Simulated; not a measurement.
Species: B2O2 (charge 0, singlet). SMILES: O=BB=O
Coordinates optimised at B3LYP-D3(BJ)/def2-TZVP:
```xyz
4

O      0.0000     0.0000    -2.0159
B      0.0000     0.0000    -0.8179
B      0.0000     0.0000     0.8179
O      0.0000     0.0000     2.0159
```


Quantity: enthalpy of formation at 298 K (from the atomisation energy, B3LYP-D3(BJ)/def2-TZVP harmonic zero-point and thermal terms from the program, and the atoms' enthalpies of formation in the G2/97 table, which holds older values for B and Si; no spin-orbit terms, and no core term in the frozen-core levels), in eV. Correlated levels leave the core frozen unless marked. Open shells are spin-unrestricted. Spin-orbit coupling is left out. Non-relativistic. The coupled-cluster limit lacks core correlation, which all-electron functionals hold. Basis-set limits of correlation are two-point, X^-3; Hartree-Fock from the larger set.

```csv
level,program,enthalpy of formation at 298 K (eV),minus last row
HF/6-31G*,unnamed code,1.78,6.30
revPBE/def2-TZVPD,unnamed code,-4.69,-0.17
r2SCAN0/def2-TZVPD,unnamed code,-3.95,0.57
MP2/6-31G,unnamed code,-2.59,1.93
MP2/aug-cc-pVTZ,unnamed code,-5.44,-0.92
MP2/cc-pVTZ,unnamed code,-5.41,-0.89
RI-MP2/cc-pVQZ,unnamed code,-5.79,-1.27
CCSD/aug-cc-pVDZ,unnamed code,-2.34,2.18
"CCSD/CBS(cc-pVTZ,cc-pVQZ)",unnamed code,-3.85,0.67
"CCSD(T)/CBS(cc-pVTZ,cc-pVQZ)",unnamed code,-4.52,0.00
```
